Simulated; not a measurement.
Geometry (Å), basis def2-TZVP:
```xyz
9

O      0.90869     0.24652     1.61553
C      0.29312     0.26093     0.50574
C     -0.09241     1.34788    -0.20907
C     -0.06107    -1.12118    -0.10869
H     -0.68809    -1.68237     0.58749
H     -0.61665     1.26435    -1.15286
H      0.11036     2.35141     0.13796
H      0.85314    -1.69691    -0.26848
H     -0.58765    -1.02291    -1.05852
```

Output of a run of the program:

```
WARN dft: RAYON_NUM_THREADS=4 ignored (pool sized by the plan → 4); use --threads N
Functional definition: B3LYP
integrals: 0.05 GiB planned
911 factors; their error is unknown
mean field: 0.59 GiB planned
mean field evaluation 1: about -5236.1516 eV, gradient 5.0e1 eV
mean field evaluation 2: about -5232.4681 eV, gradient 6.1e1 eV
mean field evaluation 4: about -5241.8348 eV, gradient 3.1e0 eV
mean field evaluation 8: about -5241.8446 eV, gradient 4.5e-1 eV
mean field evaluation 16: about -5241.8449 eV, gradient 2.2e-5 eV
mean field -5241.84488575 eV, -192.6342465013 hartree, gradient 2.2e-5 eV, S^2 0.000000; 0 other end points of the search recorded, 0 dependent functions left out
the calculation of the forces begins
reference -5241.84512327 eV, -192.6342552301 hartree; 16, 16 occupied and 138, 138 virtual orbitals, 911 factors
relax step   1: F+E_penalty+E_count = -5242.09128494 eV  Δ(F+E_penalty+E_count) = +0.000e0 eV  max|allowed force component| = 8.732e-1 eV/Å  Δτ_max = 0.0000 Å  (28 SCF iters, accepted)
these checks for a lower state are left out or cut short: starts, cluster_reference, orbital_swaps, neighbouring_geometries, increment
integrals: 0.05 GiB planned
911 factors; their error is unknown
mean field: 0.59 GiB planned
mean field -5241.86456186 eV, -192.6349695849 hartree, gradient 1.5e-5 eV, S^2 0.000000; 0 other end points of the search recorded, 0 dependent functions left out
the calculation of the forces begins
reference -5241.86480047 eV, -192.6349783537 hartree; 16, 16 occupied and 138, 138 virtual orbitals, 911 factors
relax step   2: F+E_penalty+E_count = -5242.11038543 eV  Δ(F+E_penalty+E_count) = -1.910e-2 eV  max|allowed force component| = 3.273e-1 eV/Å  Δτ_max = 0.0219 Å  (34 SCF iters, accepted)
these checks for a lower state are left out or cut short: starts, cluster_reference, orbital_swaps, neighbouring_geometries, increment
integrals: 0.05 GiB planned
911 factors; their error is unknown
mean field: 0.59 GiB planned
mean field -5241.86783573 eV, -192.6350898976 hartree, gradient 1.4e-5 eV, S^2 0.000000; 0 other end points of the search recorded, 0 dependent functions left out
the calculation of the forces begins
reference -5241.86807453 eV, -192.6350986733 hartree; 16, 16 occupied and 138, 138 virtual orbitals, 911 factors
relax step   3: F+E_penalty+E_count = -5242.11362120 eV  Δ(F+E_penalty+E_count) = -3.236e-3 eV  max|allowed force component| = 4.909e-2 eV/Å  Δτ_max = 0.0126 Å  (33 SCF iters, accepted)
these checks for a lower state are left out or cut short: starts, cluster_reference, orbital_swaps, neighbouring_geometries, increment
integrals: 0.05 GiB planned
911 factors; their error is unknown
mean field: 0.59 GiB planned
mean field evaluation 32: about -5241.8806 eV, gradient 8.1e-4 eV
mean field -5241.86779679 eV, -192.6350884663 hartree, gradient 1.4e-5 eV, S^2 0.000000; 0 other end points of the search recorded, 0 dependent functions left out
the calculation of the forces begins
reference -5241.86803554 eV, -192.6350972402 hartree; 16, 16 occupied and 138, 138 virtual orbitals, 911 factors
relax step   4: F+E_penalty+E_count = -5242.11359331 eV  Δ(F+E_penalty+E_count) = +2.789e-5 eV  max|allowed force component| = 5.860e-2 eV/Å  Δτ_max = 0.0053 Å  (33 SCF iters, rejected (line search))
these checks for a lower state are left out or cut short: starts, cluster_reference, orbital_swaps, neighbouring_geometries, increment
integrals: 0.05 GiB planned
911 factors; their error is unknown
mean field: 0.59 GiB planned
mean field -5241.86790084 eV, -192.6350922902 hartree, gradient 1.4e-5 eV, S^2 0.000000; 0 other end points of the search recorded, 0 dependent functions left out
the calculation of the forces begins
reference -5241.86813956 eV, -192.6351010629 hartree; 16, 16 occupied and 138, 138 virtual orbitals, 911 factors
relax step   5: F+E_penalty+E_count = -5242.11371174 eV  Δ(F+E_penalty+E_count) = -9.054e-5 eV  max|allowed force component| = 1.328e-2 eV/Å  Δτ_max = 0.0027 Å  (33 SCF iters, accepted)
these checks for a lower state are left out or cut short: starts, cluster_reference, orbital_swaps, neighbouring_geometries, increment
integrals: 0.05 GiB planned
911 factors; their error is unknown
mean field: 0.59 GiB planned
mean field -5241.86791073 eV, -192.6350926535 hartree, gradient 1.4e-5 eV, S^2 0.000000; 0 other end points of the search recorded, 0 dependent functions left out
the calculation of the forces begins
reference -5241.86814943 eV, -192.6351014257 hartree; 16, 16 occupied and 138, 138 virtual orbitals, 911 factors
relax step   6: F+E_penalty+E_count = -5242.11372453 eV  Δ(F+E_penalty+E_count) = -1.279e-5 eV  max|allowed force component| = 2.654e-3 eV/Å  Δτ_max = 0.0007 Å  (35 SCF iters, accepted)
these checks for a lower state are left out or cut short: starts, cluster_reference, orbital_swaps, neighbouring_geometries, increment
integrals: 0.05 GiB planned
911 factors; their error is unknown
mean field: 0.59 GiB planned
mean field -5241.86790989 eV, -192.6350926227 hartree, gradient 1.4e-5 eV, S^2 0.000000; 0 other end points of the search recorded, 0 dependent functions left out
the calculation of the forces begins
reference -5241.86814859 eV, -192.6351013949 hartree; 16, 16 occupied and 138, 138 virtual orbitals, 911 factors
relax step   7: F+E_penalty+E_count = -5242.11372494 eV  Δ(F+E_penalty+E_count) = -4.102e-7 eV  max|allowed force component| = 9.444e-4 eV/Å  Δτ_max = 0.0002 Å  (35 SCF iters, accepted)
integrals: 0.05 GiB planned
911 factors; their error is unknown
mean field: 0.59 GiB planned
mean field evaluation 64: about -5241.8679 eV, gradient 1.4e-5 eV
mean field -5241.86790989 eV, -192.6350926227 hartree, gradient 1.4e-5 eV, S^2 0.000000; 1 other end points of the search recorded, 0 dependent functions left out
the calculation of the forces begins
reference -5241.86814859 eV, -192.6351013949 hartree; 16, 16 occupied and 138, 138 virtual orbitals, 911 factors
Total energy: -5242.11396364 eV, -192.6441349314 hartree
Atom 0 at     0.903619     0.214610     1.608144 Å, force     0.000338    -0.000183     0.000033 eV/Å
Atom 1 at     0.289656     0.256872     0.499611 Å, force    -0.000271     0.000944    -0.000211 eV/Å
Atom 2 at    -0.098400     1.369960    -0.220724 Å, force    -0.000186    -0.000068     0.000057 eV/Å
Atom 3 at    -0.061449    -1.117672    -0.109327 Å, force     0.000124    -0.000640    -0.000096 eV/Å
Atom 4 at    -0.677703    -1.678438     0.601857 Å, force    -0.000128     0.000154    -0.000054 eV/Å
Atom 5 at    -0.622623     1.280230    -1.164879 Å, force     0.000039    -0.000149     0.000114 eV/Å
Atom 6 at     0.118363     2.365695     0.152155 Å, force     0.000075    -0.000156     0.000104 eV/Å
Atom 7 at     0.859939    -1.692454    -0.253269 Å, force    -0.000126     0.000040     0.000205 eV/Å
Atom 8 at    -0.591954    -1.051080    -1.064467 Å, force     0.000134     0.000056    -0.000152 eV/Å
Dipole moment:    -0.233062    -0.418533    -0.413122 e Å
```

Question: Write an input that produces this run.

Answer: One answer among several that fit: 
Input:
```yaml
crystal:
  periodic: [false, false, false]
  atoms:
    - {symbol: O, position_ang: [0.90869440, 0.24652004, 1.61552745]}
    - {symbol: C, position_ang: [0.29311685, 0.26093139, 0.50573628]}
    - {symbol: C, position_ang: [-0.09240589, 1.34788406, -0.20906707]}
    - {symbol: C, position_ang: [-0.06107267, -1.12118313, -0.10868811]}
    - {symbol: H, position_ang: [-0.68808697, -1.68237267, 0.58749211]}
    - {symbol: H, position_ang: [-0.61664761, 1.26434656, -1.15285627]}
    - {symbol: H, position_ang: [0.11036218, 2.35141297, 0.13796245]}
    - {symbol: H, position_ang: [0.85313869, -1.69690739, -0.26848139]}
    - {symbol: H, position_ang: [-0.58765071, -1.02290717, -1.05852422]}
basis:
  gaussian:
    orbitals: def2-TZVP
hamiltonian:
  xc: b3lyp
  dispersion: d3bj
total_charge: -1
relax: {f_tol: 0.002, max_steps: 150}
```
